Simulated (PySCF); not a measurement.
# NH3S (Thiohydroxylamine): levels of theory compared

Aim: a comparison of 6 runs (HF/3-21G, BHLYP/def2-TZVPP, PBE/def2-TZVPP, SVWN5/def2-TZVPP, revPBE/def2-TZVPP, wB97X/def2-TZVPP) of NH3S (Thiohydroxylamine). 

Program for the calculation: PySCF 2.14.0.

3 further runs of the same task are left out: 3 set aside as unsound or not needed. Runs told in other sessions of the task aren't counted.

## 1. The system as given

The species is NH3S (5 atoms), meant as a singlet with charge 0. SMILES: `NS`. The shape is that of a GFN2-xTB optimisation. This is one conformer, not always the lowest.

Bond lengths: N1–S2 1.719 Å, N1–H3 1.015 Å, N1–H4 1.015 Å, S2–H5 1.338 Å. Angles: N1–S2–H5 95.5°, S2–N1–H3 109.8°, S2–N1–H4 109.7°, H3–N1–H4 108.9°.

## 2. The energy at HF/3-21G (run 1)

job.py

```python
# Thiohydroxylamine
from pyscf import gto, scf

mol = gto.M(
    atom='''
N     -0.307572    -0.958847    -0.437850
S      0.317984     1.803498     1.153357
H      0.028421    -2.457948     0.709460
H     -2.146710    -0.991577    -0.981165
H      2.107876     2.604874    -0.443821
''',
    basis='3-21g',
    verbose=3,
    unit='bohr',
    charge=0,
    max_memory=1860,
)

mf = scf.RHF(mol)
mf.conv_tol = 1e-10
mf.kernel()
if not mf.converged:
    mf = mf.newton().run(mf.mo_coeff, mf.mo_occ)

etot = mf.e_tot
print('E = %.10f Eh' % etot)
```

The run is started by

```bash
$ OMP_NUM_THREADS=1 python job.py
```

What it wrote:

```text
converged SCF energy = -451.40566970248
E = -451.4056697025 Eh
```

Run time: 0.64 s. Hardware: 1 thread of Arm Neoverse V1, shared host; peak memory 0.1 GiB.

## 3. The energy at BHLYP/def2-TZVPP (run 2)

job.py

```python
# Thiohydroxylamine
from pyscf import gto, dft

mol = gto.M(
    atom='''
N     -0.162760    -0.507400    -0.231700
S      0.168270     0.954370     0.610330
H      0.015040    -1.300690     0.375430
H     -1.135990    -0.524720    -0.519210
H      1.115440     1.378440    -0.234860
''',
    spin=0,
    max_memory=1860,
    basis='def2-tzvpp',
    verbose=3,
    charge=0,
)

myscf = dft.RKS(mol, xc='bhandhlyp')
myscf.grids.level = 5
myscf.conv_tol = 1e-10
myscf.kernel()
if not myscf.converged:
    myscf = myscf.newton().run(myscf.mo_coeff, myscf.mo_occ)

etot = myscf.e_tot
print('E(%s) = %.9f' % ('BHLYP', etot))
```

The run is started by

```bash
$ OMP_NUM_THREADS=1 python job.py
```

What it wrote:

```text
converged SCF energy = -454.728168743315
E(BHLYP) = -454.728168743
```

Run time: 14 s. Hardware: 1 thread of Arm Neoverse V1, shared host; peak memory 0.6 GiB.

Run 3 isn't shown in full; the table further down has it.

## 4. A single-point energy at SVWN5/def2-TZVPP (run 4)

calc.py

```python
from pyscf import gto, dft

system = gto.M(
    atom=[
    ('N', (-0.162760, -0.507400, -0.231700)),
    ('S', (0.168270, 0.954370, 0.610330)),
    ('H', (0.015040, -1.300690, 0.375430)),
    ('H', (-1.135990, -0.524720, -0.519210)),
    ('H', (1.115440, 1.378440, -0.234860)),
],
    verbose=3,
    basis='def2-tzvpp',
    spin=0,
    max_memory=1860,
)

mf = dft.RKS(system, xc='svwn')
mf.grids.level = 5
mf.conv_tol = 1e-10
mf.kernel()
if not mf.converged:
    mf = mf.newton().run(mf.mo_coeff, mf.mo_occ)

energy = mf.e_tot
print('E = %.10f Eh' % energy)
```

The run is started by

```bash
$ OMP_NUM_THREADS=1 python calc.py
```

What it wrote:

```text
converged SCF energy = -452.933759063288
E = -452.9337590633 Eh
```

It took 9.6 s on 1 thread of Arm Neoverse V1, shared host; peak memory 0.42 GiB.

Run 5 isn't shown in full; the table further down has it.

## 5. The energy at wB97X/def2-TZVPP (run 6)

start.xyz

```xyz
5

N     -0.162760    -0.507400    -0.231700
S      0.168270     0.954370     0.610330
H      0.015040    -1.300690     0.375430
H     -1.135990    -0.524720    -0.519210
H      1.115440     1.378440    -0.234860
```

run.py

```python
# Thiohydroxylamine
from pyscf import gto, dft

system = gto.M(
    atom='start.xyz',
    verbose=3,
    max_memory=1860,
    basis='def2-tzvpp',
)

myscf = dft.RKS(system, xc='wb97x')
myscf.grids.level = 5
myscf.conv_tol = 1e-10
myscf.kernel()
if not myscf.converged:
    myscf = myscf.newton().run(myscf.mo_coeff, myscf.mo_occ)

energy = myscf.e_tot
print(f'total energy: {energy:.8f} hartree')
```

The run is started by

```bash
$ OMP_NUM_THREADS=1 python run.py
```

What it wrote:

```text
converged SCF energy = -454.748065120408
total energy: -454.74806512 hartree
```

Wall time 24 s (1 thread of Arm Neoverse V1, shared host); peak memory 0.6 GiB.

## 6. All runs side by side

| run | level | integration grid | energy (Eh) | dipole moment (D) | HOMO energy (eV) | LUMO energy (eV) | wall time |
| --- | --- | --- | --- | --- | --- | --- | --- |
| 1 | HF/3-21G | – | -451.405670 | 1.07 | -10.19 | 4.91 | 0.64 s |
| 2 | BHLYP/def2-TZVPP | 5 | -454.728169 | 1.03 | -8.17 | 0.88 | 14 s |
| 3 | PBE/def2-TZVPP | 5 | -454.527301 | 1.11 | -5.72 | -0.99 | 14 s |
| 4 | SVWN5/def2-TZVPP | 5 | -452.933759 | 1.10 | -5.83 | -1.15 | 9.6 s |
| 5 | revPBE/def2-TZVPP | 5 | -454.679270 | 1.11 | -5.68 | -0.92 | 13 s |
| 6 | wB97X/def2-TZVPP | 5 | -454.748065 | 1.04 | -9.47 | 2.19 | 24 s |

## 7. Summary of results

```
            quantity          value
 run 6: total energy  -454.74807 Eh
run 6: dipole moment         1.04 D
  run 6: HOMO energy       -9.47 eV
  run 6: LUMO energy        2.19 eV
run 6: HOMO–LUMO gap       11.67 eV
```

What this shows: The dipole moment (its size) runs from 1.03 D (BHLYP/def2-TZVPP) to 1.11 D (revPBE/def2-TZVPP). The HOMO–LUMO gap runs from 4.67 eV (SVWN5/def2-TZVPP) to 15.09 eV (HF/3-21G). The two ends differ in method and basis. Totals of different functionals can't be ranked against each other. All runs together took 75 s, the longest 24 s.
